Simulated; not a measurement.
Program: an electronic-structure code. Geometries: PBE0-D4/def2-TZVP. ΔE: electronic, gas phase. CCSD(T)/CBS is the MP2 limit (def2-TZVPP, def2-QZVPP) plus CCSD(T) − MP2 in def2-TZVPP, frozen cores. This one scheme is used for every species. Functionals use def2-TZVPP. Each species was taken in one conformer, which may not be the lowest.

Consider the substitution at a C–C bond: `N=C(O)CN` + H₂S → `N=C(O)S` + CH₃NH₂.

`N=C(O)CN`:

Z-matrix (Å, degrees):
```
C
N 1 1.449
C 1 1.508 2 115.8
H 1 1.092 2 109.4 3 122.8
H 1 1.095 2 108.4 3 -121.1
H 2 1.013 1 110.0 3 58.6
H 2 1.013 1 110.4 3 -58.9
O 3 1.346 1 111.5 2 -51.4
N 3 1.263 1 128.9 2 128.8
H 8 0.967 3 106.3 1 179.9
H 9 1.015 3 111.2 1 -0.6
```

H₂S:

Z-matrix (Å, degrees):
```
S
H 1 1.341
H 1 1.341 2 92.3
```

`N=C(O)S`:

```xyz
7

N     0.380   -1.068    0.273
C    -0.205    0.038    0.137
O    -1.314    0.326    0.833
S     0.167    1.435   -0.885
H     1.204   -1.170   -0.304
H    -1.492   -0.452    1.381
H     1.261    0.890   -1.434
```

CH₃NH₂:

Cartesian coordinates in Å:
```
C 0.330 0.317 -0.336
N -0.742 -0.430 0.298
H 1.292 0.307 0.197
H 0.025 1.360 -0.453
H 0.502 -0.078 -1.340
H -0.925 -0.073 1.227
H -0.483 -1.403 0.406
```

CCSD(T)/CBS gives +25.2 kJ/mol.

Question: Another level gave +22.9 kJ/mol. Which?
A. MP2/def2-TZVPP
B. revPBE-D4/def2-TZVPP
C. r2SCANh-D4/def2-TZVPP
D. HF/def2-TZVPP

Answer: A. MP2/def2-TZVPP 22.9, HF/def2-TZVPP 31.0, r2SCANh-D4 18.7, revPBE-D4 12.5 kJ/mol.

Largest T1 diagnostic among the species: 0.014.

At CCSD(T), def2-SVP lies +9.7 kJ/mol from the extrapolated value and def2-TZVPP +2.6 kJ/mol. From PBE to PBE0 (25 % exact exchange), in def2-TZVPP and without D4, ΔE moves by +6.2 kJ/mol.

CCSD(T)/CBS has its own doubt, a few kJ/mol and more with outer-core shells, so smaller differences from it don't rank the levels.

Wall times of runs on species here (3 to 11 atoms): revPBE-D4/def2-TZVPP single point (4 runs), 0.15 to 2.1 s each; CCSD(T)/def2-SVP single point (4 runs), 0.15 to 2.6 s each; MP2/def2-QZVPP single point (3 runs), 4.9 to 15 s each; PBE0-D4/def2-TZVP vibrational analysis (4 runs), 2.9 to 88 s each. They ran on 2 to 4 threads of AMD EPYC 7R43 or Intel Xeon 6975P-C (where recorded). Some hosts were shared with other jobs. The program was a development build.
